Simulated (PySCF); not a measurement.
Cartesian coordinates in Å; atom numbers follow the order of the lines, from 1:
```xyz
11

C     1.1978   -0.2978    0.4531
N     0.0555    0.3517   -0.1627
C    -0.9763   -0.5191   -0.6961
C    -0.3338    1.5127    0.3485
N    -0.6644    2.5418    0.7627
H     1.6464   -0.9811   -0.2699
H     0.9153   -0.8654    1.3485
H     1.9361    0.4534    0.7293
H    -1.4540   -1.1182    0.0891
H    -1.7355    0.0821   -1.1935
H    -0.5258   -1.1914   -1.4284
```

Geometry: PBE0-D3(BJ)/def2-TZVP; GIAO absolute shieldings from PySCF 2.14.0 with density-fitted response routines, gas phase, non-relativistic, averaged over equivalent atoms.

At B97-2/pcSseg-2 (264 basis functions, 15 s wall time on 1 thread of an AMD EPYC 9R45, shared host):
```json
{"atoms": "C4", "σ (ppm)": "62.3"}
{"atoms": "C1/C3", "σ (ppm)": "142.4"}
{"atoms": "N5", "σ (ppm)": "25.2"}
{"atoms": "N2", "σ (ppm)": "228.8"}
{"atoms": "H6/H7/H8/H9/H10/H11", "σ (ppm)": "28.98"}
```

Question: Predict the values at PBE0/pcSseg-2 on the same geometry.

Answer: 
```csv
atoms,σ at PBE0/pcSseg-2,change
C4,60.4,-1.9
C1/C3,143.1,+0.7
N5,19.8,-5.4
N2,231.0,+2.2
H6/H7/H8/H9/H10/H11,28.87,-0.11
```

The largest change is at N5 (nitrile nitrogen). Cost: 264 basis functions, 20 s wall time on 1 thread of an AMD EPYC 9R45, shared host.
